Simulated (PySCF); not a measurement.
Input for PySCF:
```python
from pyscf import gto, scf, dft

mol = gto.M(
    atom='''
C    -0.000000   -0.000000   -0.600338
N     0.000000    0.000000    0.532669
H    -0.000000   -0.000000   -1.674892
H     0.000000    0.000000    1.548235
''',
    basis='def2-sv(p)',
    charge=2,
    spin=3,
    verbose=4,
)

mf = dft.UKS(mol)
mf.xc = 'pbe0'
mf.kernel()
```

Q: What does this run give for the total energy, <S^2>, nuclear repulsion energy?

A: 
The total energy comes out as -92.3858 Eh and the <S^2> comes out as 3.764. The nuclear repulsion energy comes out as 29.5385 Eh.

These values belong to the state on which the SCF converged, which isn't shown to be the lowest.
